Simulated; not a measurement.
Wurtzite InN was calculated with r²SCAN+rVV10 (PAW).

Run with plane-wave cutoff 600 eV, 24×24×12 k mesh (along the axes of the cell as run), Fermi–Dirac smearing 0.05 eV, scalar-relativistic PAW data made under PBE.

Computed at the level's own relaxed cell.

```xyz
4
Lattice="3.5378 0.0000 0.0000 -1.7689 3.0638 0.0000 0.0000 0.0000 5.7052" Properties=species:S:1:pos:R:3 pbc="T T T"
In     0.0000     2.0425    -0.0011
In     1.7689     1.0213     2.8515
N      0.0000     2.0425     2.1634
N      1.7689     1.0213     5.0160
```

Task: Give the elastic tensor (Voigt notation, GPa, ions relaxed, in the Cartesian axes of the cell as printed).

Result: 
```
  225.8   115.3    95.9     0.0     0.0     0.0
  115.3   225.8    95.9     0.0     0.0     0.0
   95.9    95.9   230.5     0.0     0.0     0.0
    0.0     0.0     0.0    49.9     0.0     0.0
    0.0     0.0     0.0     0.0    49.9     0.0
    0.0     0.0     0.0     0.0     0.0    55.3
```

Note: the solid has no gap at this level, which affects its response.
